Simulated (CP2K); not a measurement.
# P2H4 (diphosphine): B3LYP/6-31G(d) (spherical functions), part 2 of 2

CP2K 2026.2.

### 3 The doublet cation at the same level

File molecule.xyz:

```xyz
6

P      0.365100    -1.048800    -0.082300
P     -0.365200     1.049100     0.078100
H     -0.497000    -1.521600     0.945000
H     -0.572100    -1.392900    -1.094900
H      0.502800     1.524600    -0.942900
H      0.566400     1.389600     1.097000
```

File qs.inp:

```
&FORCE_EVAL
   METHOD QS
   &DFT
      BASIS_SET_FILE_NAME ./6_31gs.basis
      POTENTIAL_FILE_NAME POTENTIAL
      CHARGE 1
      MULTIPLICITY 2
      UKS T
      &QS
         METHOD GAPW
         EPS_DEFAULT 1.0E-10
      &END QS
      &MGRID
         CUTOFF 280
         REL_CUTOFF 50
         NGRIDS 4
      &END MGRID
      &POISSON
         PERIODIC NONE
         POISSON_SOLVER MULTIPOLE
      &END POISSON
      &SCF
         SCF_GUESS ATOMIC
         EPS_SCF 1.0E-06
         MAX_SCF 50
         &OT
            MINIMIZER CG
            PRECONDITIONER FULL_SINGLE_INVERSE
         &END OT
         &OUTER_SCF
            EPS_SCF 1.0E-06
            MAX_SCF 5
         &END OUTER_SCF
      &END SCF
      &XC
         &XC_FUNCTIONAL
            &HYB_GGA_XC_B3LYP
            &END HYB_GGA_XC_B3LYP
         &END XC_FUNCTIONAL
         &HF
            FRACTION 0.2
            &SCREENING
               EPS_SCHWARZ 1.0E-10
            &END SCREENING
            &MEMORY
               MAX_MEMORY 1050
            &END MEMORY
         &END HF
      &END XC
      &PRINT
         &MOMENTS
            PERIODIC F
            REFERENCE COM
            MAX_MOMENT 1
         &END MOMENTS
         &MO_CUBES
            NLUMO 5
            NHOMO -1
            WRITE_CUBE F
         &END MO_CUBES
         &LOWDIN ON
         &END LOWDIN
         &HIRSHFELD OFF
         &END HIRSHFELD
      &END PRINT
   &END DFT
   &SUBSYS
      &CELL
         ABC 8.1 10 9.2
         PERIODIC NONE
      &END CELL
      &TOPOLOGY
         COORD_FILE_NAME molecule.xyz
         COORD_FILE_FORMAT XYZ
         &CENTER_COORDINATES
         &END CENTER_COORDINATES
      &END TOPOLOGY
      &KIND P
         BASIS_SET 6-31Gs
         POTENTIAL ALL
         LEBEDEV_GRID 194
         RADIAL_GRID 100
      &END KIND
      &KIND H
         BASIS_SET 6-31Gs
         POTENTIAL ALL
         LEBEDEV_GRID 194
         RADIAL_GRID 100
      &END KIND
   &END SUBSYS
&END FORCE_EVAL

&GLOBAL
   PROJECT qs
   RUN_TYPE ENERGY
   PRINT_LEVEL MEDIUM
&END GLOBAL
```

The run is started by

```
OMP_NUM_THREADS=1 cp2k.psmp qs.inp > qs.out
```

Log:

```text
CP2K| version string:                                       CP2K version 2026.2
 CP2K| Input file name                                                    qs.inp

 GLOBAL| Basis set file name                                      ./6_31gs.basis
 GLOBAL| Potential file name                                           POTENTIAL
 GLOBAL| Coordinate file name                                       molecule.xyz
 GLOBAL| Method name                                                        CP2K
 GLOBAL| Project name                                                         qs
 GLOBAL| Run type                                                         ENERGY
 GLOBAL| FFT library                                                       FFTW3
 GLOBAL| Diagonalization library                                       ScaLAPACK
 GLOBAL| Global print level                                               MEDIUM
 GLOBAL| Total number of message passing processes                             1
 GLOBAL| Number of threads for this process                                    1
 GLOBAL| CPU model name                                                  UNKNOWN

 CELL| Volume [angstrom^3]:                                           745.200000
 CELL| Vector a [angstrom]:       8.100     0.000     0.000   |a| =     8.100000
 CELL| Vector b [angstrom]:       0.000    10.000     0.000   |b| =    10.000000
 CELL| Vector c [angstrom]:       0.000     0.000     9.200   |c| =     9.200000
 CELL| Angle (b,c), alpha [degree]:                                    90.000000
 CELL| Angle (a,c), beta  [degree]:                                    90.000000
 CELL| Angle (a,b), gamma [degree]:                                    90.000000
 CELL| Numerically orthorhombic:                                             YES
 CELL| Periodicity                                                          NONE

 GENERATE|  Preliminary Number of Bonds generated:                             0
 GENERATE|  Achieved consistency in connectivity generation.

 PW_GRID| Information for grid number                                          1
 PW_GRID| Cutoff [a.u.]                                                     31.8
 PW_GRID| spherical cutoff:                                                   NO
 PW_GRID|   Bounds   1              0      49                Points:          50
 PW_GRID|   Bounds   2              0      49                Points:          50
 PW_GRID|   Bounds   3              0      49                Points:          50
 PW_GRID| Volume element (a.u.^3)  0.4023E-01     Volume (a.u.^3)      5028.8589
 PW_GRID| Grid span                                                    HALFSPACE

 DFT| Spin unrestricted (spin-polarized) Kohn-Sham calculation               UKS
 DFT| Multiplicity                                                             2
 DFT| Number of spin states                                                    2
 DFT| Charge                                                                   1
 DFT| Self-interaction correction (SIC)                                       NO
 DFT| Cutoffs: density                                              1.000000E-10
 DFT|          gradient                                             1.000000E-10
 DFT|          tau                                                  1.000000E-10
 DFT|          cutoff_smoothing_range                               0.000000E+00
 DFT| XC density smoothing                                                  NONE
 DFT| XC derivatives                                                          PW

 FUNCTIONAL| HYB_GGA_XC_B3LYP:
 FUNCTIONAL| {scale=1.000, spin-polarized}

[... 226 lines left out ...]
  Decoupling Energy:                                               0.1074329665
[... 17 lines left out ...]
  Decoupling Energy:                                               0.1056896739
[... 17 lines left out ...]
  Decoupling Energy:                                               0.1039128319
[... 17 lines left out ...]
  Decoupling Energy:                                               0.1010709434
[... 17 lines left out ...]
  Decoupling Energy:                                               0.0992861472
[... 17 lines left out ...]
  Decoupling Energy:                                               0.0987677972
[... 17 lines left out ...]
  Decoupling Energy:                                               0.0989391353
[... 17 lines left out ...]
  Decoupling Energy:                                               0.0993501387
[... 17 lines left out ...]
  Decoupling Energy:                                               0.0998183772
[... 17 lines left out ...]
  Decoupling Energy:                                               0.0999947248
[... 17 lines left out ...]
  Decoupling Energy:                                               0.0999453040
[... 39 lines left out ...]
  Decoupling Energy:                                               0.0999300413
[... 17 lines left out ...]
  Decoupling Energy:                                               0.0997091201
[... 17 lines left out ...]
  Decoupling Energy:                                               0.0993900155
[... 17 lines left out ...]
  Decoupling Energy:                                               0.0993226136
[... 17 lines left out ...]
  Decoupling Energy:                                               0.0993855583
[... 17 lines left out ...]
  Decoupling Energy:                                               0.0994808075
[... 17 lines left out ...]
  Decoupling Energy:                                               0.0995384996
[... 17 lines left out ...]
  Decoupling Energy:                                               0.0995525334
[... 17 lines left out ...]
  Decoupling Energy:                                               0.0995423935
[... 17 lines left out ...]
  Decoupling Energy:                                               0.0995285577
[... 17 lines left out ...]
  Decoupling Energy:                                               0.0995191854
[... 29 lines left out ...]
  Core Hamiltonian energy:                                   -385.69119149294784
[... 27 lines left out ...]
  Decoupling Energy:                                               0.0995166036
[... 17 lines left out ...]
  Decoupling Energy:                                               0.0995194103
[... 17 lines left out ...]
  Decoupling Energy:                                               0.0995224154
[... 17 lines left out ...]
  Decoupling Energy:                                               0.0995231366
[... 17 lines left out ...]
  Decoupling Energy:                                               0.0995218688
[... 17 lines left out ...]
  Decoupling Energy:                                               0.0995200180
[... 17 lines left out ...]
  Decoupling Energy:                                               0.0995193705
[... 17 lines left out ...]
  Decoupling Energy:                                               0.0995193714
[... 17 lines left out ...]
  Decoupling Energy:                                               0.0995198761
[... 17 lines left out ...]
  Decoupling Energy:                                               0.0995206414
[... 17 lines left out ...]
  Decoupling Energy:                                               0.0995204865
[... 27 lines left out ...]
  Exchange-correlation energy:                                -11.43141191941110
[... 29 lines left out ...]
  Decoupling Energy:                                               0.0995204611
[... 17 lines left out ...]
  Decoupling Energy:                                               0.0995203929
[... 17 lines left out ...]
  Decoupling Energy:                                               0.0995202491
[... 17 lines left out ...]
  Decoupling Energy:                                               0.0995201837
[... 17 lines left out ...]
  Decoupling Energy:                                               0.0995201956
[... 17 lines left out ...]
  Decoupling Energy:                                               0.0995202269
[... 17 lines left out ...]
  Decoupling Energy:                                               0.0995202597
[... 18 lines left out ...]
  *** SCF run converged in    34 steps ***
[... 8 lines left out ...]
  Overlap energy of the core charge distribution:               0.00000032606270
  Self energy of the core charge distribution:               -300.85737559883847
  Core Hamiltonian energy:                                   -385.69154592155883
  Hartree energy:                                              82.91660686384148
  Exchange-correlation energy:                                -11.43142334019455
  Hartree-Fock Exchange energy:                                -9.27339437159335

  GAPW| Exc from hard and soft atomic rho1:                   -26.99718113658404
  GAPW| local Eh = 1 center integrals:                        -33.42437971994764

  Total energy:                                              -684.75869289881257

  outer SCF iter =    4 RMS gradient =   0.57E-06 energy =       -684.7586928988
  outer SCF loop converged in   4 iterations or  364 steps

  Integrated spin density:                                          0.9999999995
  Integrated absolute spin density:                                 1.0699770988
  Ideal and single determinant S**2 :                    0.750000       0.758902

 !-----------------------------------------------------------------------------!
                     Mulliken Population Analysis

 #  Atom  Element  Kind  Atomic population (alpha,beta) Net charge  Spin moment
       1     P        1         7.622964     7.150408     0.226628     0.472557
       2     P        1         7.622947     7.150410     0.226643     0.472536
       3     H        2         0.438503     0.424962     0.136535     0.013542
       4     H        2         0.438542     0.424628     0.136830     0.013914
       5     H        2         0.438613     0.424642     0.136746     0.013971
       6     H        2         0.438431     0.424951     0.136618     0.013480
 # Total charge and spin       17.000000    16.000000     1.000000     1.000000

 !-----------------------------------------------------------------------------!

 LOWDIN POPULATION ANALYSIS

 #  Atom  Element  Kind  Atomic population (alpha,beta) Net charge  Spin moment
       1     P        1         7.589100     7.115301     0.295600     0.473799
       2     P        1         7.589086     7.115305     0.295609     0.473781
       3     H        2         0.455426     0.442470     0.102104     0.012956
       4     H        2         0.455480     0.442224     0.102296     0.013256
       5     H        2         0.455530     0.442231     0.102239     0.013299
       6     H        2         0.455379     0.442469     0.102152     0.012910
 # Total charge and spin       17.000000    16.000000     1.000000     1.000000

 ELECTRIC/MAGNETIC MOMENTS
  Reference Point [Bohr]              7.65869073      9.44605355      8.68715132
  Charges
    Electronic=    -33.00000000    Core=    34.00000000    Total=     1.00000000
  Dipoles are based on the traditional operator.
  Dipole moment [Debye]
    X=  0.1118696E-03 Y= -0.1420217E-03 Z=  0.3076377E-02  Total=      0.0030817

  Eigenvalues of the occupied subspace spin            1
 ---------------------------------------------
     -77.34155378    -77.34153005     -6.82878589     -6.82877948
      -4.99283783     -4.99260821     -4.98757107     -4.98756666
      -4.98675183     -4.98669619     -0.94450358     -0.84402425
      -0.65363248     -0.60620685     -0.59093664     -0.59086135
      -0.51866014
 Fermi Energy [eV] :  -14.113460

  Eigenvalues of the occupied subspace spin            2
 ---------------------------------------------
     -77.33901122    -77.33898743     -6.82593225     -6.82593008
      -4.98707601     -4.98682062     -4.98587753     -4.98587050
      -4.98316722     -4.98314097     -0.93172759     -0.82670947
      -0.64813091     -0.60013321     -0.58571671     -0.55284127
 Fermi Energy [eV] :  -15.043576

  Using OT eigensolver for additional unoccupied orbitals spin            1
  Lowest Eigenvalues of the unoccupied subspace spin            1
 -----------------------------------------------------
 OT| Eigensolver reached convergence in 53 iterations
      -0.25377850     -0.20817805     -0.19656639     -0.17215872
      -0.10742850

  Using OT eigensolver for additional unoccupied orbitals spin            2
  Lowest Eigenvalues of the unoccupied subspace spin            2
 -----------------------------------------------------
 OT| Eigensolver reached convergence in 55 iterations
      -0.42108047     -0.23183000     -0.19593961     -0.18818381
      -0.16280811

 HOMO - LUMO gap [eV] :    7.207796
 HOMO - LUMO gap [eV] :    3.585394

 ENERGY| Total FORCE_EVAL ( QS ) energy [hartree]           -684.758692898812569

 MEMORY| Estimated peak process memory [MiB]                                 570

 -------------------------------------------------------------------------------
 ----                             MULTIGRID INFO                            ----
 -------------------------------------------------------------------------------
 count for grid        1:           3731          cutoff [a.u.]          140.00
 count for grid        2:            458          cutoff [a.u.]           46.67
 count for grid        3:            131          cutoff [a.u.]           15.56
 count for grid        4:             31          cutoff [a.u.]            5.19
 total gridlevel count  :           4351

 -------------------------------------------------------------------------------
 -                                                                             -
 -                                T I M I N G                                  -
 -                                                                             -
 -------------------------------------------------------------------------------
 SUBROUTINE                       CALLS  ASD         SELF TIME        TOTAL TIME
                                MAXIMUM       AVERAGE  MAXIMUM  AVERAGE  MAXIMUM
 CP2K                                 1  1.0    0.013    0.013  603.756  603.756
 qs_energies                          1  2.0    0.000    0.000  603.515  603.515
 scf_env_do_scf                       1  3.0    0.001    0.001  602.827  602.827
 scf_env_do_scf_inner_loop          364  4.0    0.031    0.031  593.629  593.629
 qs_ks_update_qs_env                368  5.0    0.003    0.003  552.035  552.035
 rebuild_ks_matrix                  364  6.0    0.001    0.001  552.010  552.010
 qs_ks_build_kohn_sham_matrix       364  7.0    0.056    0.056  552.009  552.009
 qs_vxc_create                      364  8.0    0.007    0.007  347.430  347.430
 xc_functional_eval                4732 10.1    0.033    0.033  329.868  329.868
 libxc_lsd_eval                    4732 11.1  329.756  329.756  329.835  329.835
 xc_rho_set_and_dset_create         364 10.0    2.463    2.463  301.580  301.580
 xc_vxc_pw_create                   184  9.0    1.642    1.642  213.456  213.456
 calculate_vxc_atom                 364  8.0    9.365    9.365  148.143  148.143
 fft_wrap_pw1pw2                   9326 10.1    0.138    0.138  140.737  140.737
 fft_wrap_pw1pw2_140               6032 11.7    0.741    0.741  136.152  136.152
 -------------------------------------------------------------------------------

 -------------------------------------------------------------------------------
```

It took 10 min on 1 thread of Arm Neoverse V1, shared host; peak memory 0.56 GiB.

### 4 What came out

What follows sums up all 2 parts.

At B3LYP/6-31G* (spherical functions):

| quantity | value |
| --- | --- |
| singlet P2H4: total energy | -685.08965 Eh |
| singlet P2H4: dipole moment | 0.00 D |
| singlet P2H4: HOMO energy | -6.53 eV |
| singlet P2H4: LUMO energy | -0.18 eV |
| singlet P2H4: HOMO–LUMO gap | 6.35 eV |
| doublet cation: total energy | -684.75869 Eh |
| doublet cation: HOMO energy (highest over α and β) | -14.11 eV |
| doublet cation: LUMO energy (lowest over α and β) | -11.46 eV |
| doublet cation: ⟨S²⟩ | 0.759 |
| vertical ionisation energy (to the doublet cation) | 9.006 eV |

What this shows: The vertical ionisation energy comes to 9.01 eV (208 kcal/mol). −ε(HOMO) before ionisation, 6.53 eV, is 2.47 eV below this ionisation energy.
